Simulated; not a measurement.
Input (SVWN5/def2-TZVP):

Input:
```yaml
crystal:
  periodic: [false, false, false]
  atoms:
    - {symbol: C, position_ang: [-0.04018470, 1.15654088, 0.00773656]}
    - {symbol: S, position_ang: [-0.05235919, -0.66642908, -0.00484680]}
    - {symbol: H, position_ang: [1.27920297, -0.84038919, 0.00081397]}
    - {symbol: H, position_ang: [-1.08380254, 1.46636619, 0.00449144]}
    - {symbol: H, position_ang: [0.43713012, 1.54268855, 0.90584820]}
    - {symbol: H, position_ang: [0.44632472, 1.55495443, -0.88002423]}
basis:
  gaussian:
    orbitals: def2-TZVP
hamiltonian:
  xc: {name: SVWN5}
relax: {f_tol: 0.003, max_steps: 100}
```

End of the output:

```
mean field: 0.19 GiB planned
mean field evaluation 32: about -11890.3019 eV, gradient 1.9e-5 eV
mean field -11890.30190741 eV, -436.9605355614 hartree, gradient 1.9e-5 eV, S^2 0.000000; 0 other end points of the search recorded, 0 dependent functions left out
the calculation of the forces begins
reference -11890.30193515 eV, -436.9605365807 hartree; 13, 13 occupied and 79, 79 virtual orbitals, 617 factors
relax step   3: F+E_penalty+E_count = -11890.30190741 eV  Δ(F+E_penalty+E_count) = -2.924e-3 eV  max|allowed force component| = 8.956e-2 eV/Å  Δτ_max = 0.0073 Å  (29 SCF iters, accepted)
these checks for a lower state are left out or cut short: starts, cluster_reference, orbital_swaps, neighbouring_geometries, increment
integrals: 0.02 GiB planned
617 factors; their error is unknown
mean field: 0.19 GiB planned
mean field -11890.30154932 eV, -436.9605224017 hartree, gradient 1.9e-5 eV, S^2 0.000000; 0 other end points of the search recorded, 0 dependent functions left out
the calculation of the forces begins
reference -11890.30157707 eV, -436.9605234215 hartree; 13, 13 occupied and 79, 79 virtual orbitals, 617 factors
relax step   4: F+E_penalty+E_count = -11890.30154932 eV  Δ(F+E_penalty+E_count) = +3.581e-4 eV  max|allowed force component| = 8.031e-2 eV/Å  Δτ_max = 0.0102 Å  (30 SCF iters, rejected (line search))
these checks for a lower state are left out or cut short: starts, cluster_reference, orbital_swaps, neighbouring_geometries, increment
integrals: 0.02 GiB planned
617 factors; their error is unknown
mean field: 0.19 GiB planned
mean field -11890.30219711 eV, -436.9605462075 hartree, gradient 1.9e-5 eV, S^2 0.000000; 0 other end points of the search recorded, 0 dependent functions left out
the calculation of the forces begins
reference -11890.30222486 eV, -436.9605472274 hartree; 13, 13 occupied and 79, 79 virtual orbitals, 617 factors
relax step   5: F+E_penalty+E_count = -11890.30219711 eV  Δ(F+E_penalty+E_count) = -2.897e-4 eV  max|allowed force component| = 9.911e-3 eV/Å  Δτ_max = 0.0036 Å  (30 SCF iters, accepted)
these checks for a lower state are left out or cut short: starts, cluster_reference, orbital_swaps, neighbouring_geometries, increment
integrals: 0.02 GiB planned
617 factors; their error is unknown
mean field: 0.19 GiB planned
mean field -11890.30220705 eV, -436.9605465727 hartree, gradient 1.9e-5 eV, S^2 0.000000; 0 other end points of the search recorded, 0 dependent functions left out
the calculation of the forces begins
reference -11890.30223480 eV, -436.9605475927 hartree; 13, 13 occupied and 79, 79 virtual orbitals, 617 factors
relax step   6: F+E_penalty+E_count = -11890.30220705 eV  Δ(F+E_penalty+E_count) = -9.937e-6 eV  max|allowed force component| = 1.175e-3 eV/Å  Δτ_max = 0.0007 Å  (30 SCF iters, accepted)
integrals: 0.02 GiB planned
617 factors; their error is unknown
mean field: 0.19 GiB planned
mean field evaluation 64: about -11890.3022 eV, gradient 1.9e-5 eV
mean field -11890.30220705 eV, -436.9605465727 hartree, gradient 1.9e-5 eV, S^2 0.000000; 1 other end points of the search recorded, 0 dependent functions left out
the calculation of the forces begins
reference -11890.30223480 eV, -436.9605475927 hartree; 13, 13 occupied and 79, 79 virtual orbitals, 617 factors
Total energy: -11890.30223480 eV, -436.9605475927 hartree
Atom 0 at    -0.036234     1.143423     0.007667 Å, force     0.000740    -0.000304     0.000002 eV/Å
Atom 1 at    -0.060348    -0.652746    -0.004794 Å, force    -0.001072    -0.000966    -0.000012 eV/Å
Atom 2 at     1.281772    -0.835126     0.000863 Å, force     0.001175    -0.000042     0.000006 eV/Å
Atom 3 at    -1.088690     1.461964     0.004436 Å, force    -0.000848     0.000825     0.000001 eV/Å
Atom 4 at     0.440265     1.541917     0.914348 Å, force     0.000006     0.000247    -0.000544 eV/Å
Atom 5 at     0.449547     1.554300    -0.888501 Å, force     0.000000     0.000239     0.000547 eV/Å
Dipole moment:     0.164350     0.287861     0.002823 e Å
```
